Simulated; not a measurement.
Input file:

```yaml
crystal:
  periodic: [false, false, false]
  atoms:
    - {symbol: Zr, position_ang: [-0.005439, -0.003175, -0.462498]}
    - {symbol: N, position_ang: [-0.006272, 0.577146, 1.527406]}
    - {symbol: N, position_ang: [0.041692, -0.556470, 1.484792]}
basis:
  gaussian: {orbitals: def2-SVP, fitting: {mean_field: def2-universal-jkfit}}
magnetization: {spin_polarized: false}
hamiltonian: {pseudopotentials: {relativity: none}}
correlation: {method: bccd, electrons: outside_noble_gas, diis_vectors: 2}
scf: {omitted_lower_state_checks: [cluster_reference]}
```

```sh
$ dft run in.yaml --threads 1 --pin off --events-out ev --progress --plain --max-ram 2393MiB
```

Log:

```
these checks for a lower state are left out or cut short: cluster_reference
409 factors; integrals over basis functions are off by at most 6.1e-2 eV
mean field evaluation 1: about -4218.8943 eV, gradient 3.5e1 eV
mean field evaluation 2: about -4219.6791 eV, gradient 3.9e1 eV
mean field evaluation 4: about -4223.4445 eV, gradient 1.7e0 eV
mean field evaluation 8: about -4223.5147 eV, gradient 3.1e-2 eV
mean field evaluation 16: about -4223.5147 eV, gradient 3.2e-2 eV
mean field evaluation 32: about -4219.6912 eV, gradient 3.9e1 eV
mean field -4223.51474639 eV, -155.2113041287 hartree, gradient 2.7e-6 eV, S^2 0.000000; 2 other end points of the search recorded, 0 dependent functions left out; unrestricted orbitals would lower it
6 core orbitals not correlated: weight in the atoms' cores, before any rotation towards them, 0.837 or more for the frozen orbitals, at most 0.157 for the correlated occupied ones
reference -4223.51474639 eV, -155.2113041287 hartree; 7, 7 occupied and 46, 46 virtual orbitals, 409 factors
second order -10.75592988 eV of doubles, -0.00000000 eV of singles
cycle   1  -10.47951320 eV  change    2.8e-1 eV  update   1.2e-1
cycle   2  -10.89661101 eV  change   -4.2e-1 eV  update   5.0e-2
cycle   3  -11.02145337 eV  change   -1.2e-1 eV  update   3.3e-2
cycle   4  -10.99151103 eV  change    3.0e-2 eV  update   1.6e-2
...
cycle  19  -11.02275908 eV  change    1.6e-5 eV  update   1.4e-4
cycle  20  -11.02274392 eV  change    1.5e-5 eV  update   1.2e-4
cycle  21  -11.02276462 eV  change   -2.1e-5 eV  update   9.2e-5
cycle  22  -11.02277648 eV  change   -1.2e-5 eV  update   7.1e-5
cycle  23  -11.02280340 eV  change   -2.7e-5 eV  update   5.5e-5
cycle  24  -11.02281878 eV  change   -1.5e-5 eV  update   4.2e-5
cycle  25  -11.02283389 eV  change   -1.5e-5 eV  update   3.2e-5
cycle  26  -11.02283992 eV  change   -6.0e-6 eV  update   2.6e-5
cycle  27  -11.02284814 eV  change   -8.2e-6 eV  update   2.1e-5
cycle  28  -11.02284912 eV  change   -9.8e-7 eV  update   1.7e-5
Total energy: -4234.53759551 eV, -155.6163863623 hartree
Checks for a lower state left out: cluster_reference
```

Ran on 1 thread of Arm Neoverse V2, shared host: 1.3 s wall, 0.12 GiB peak host memory.
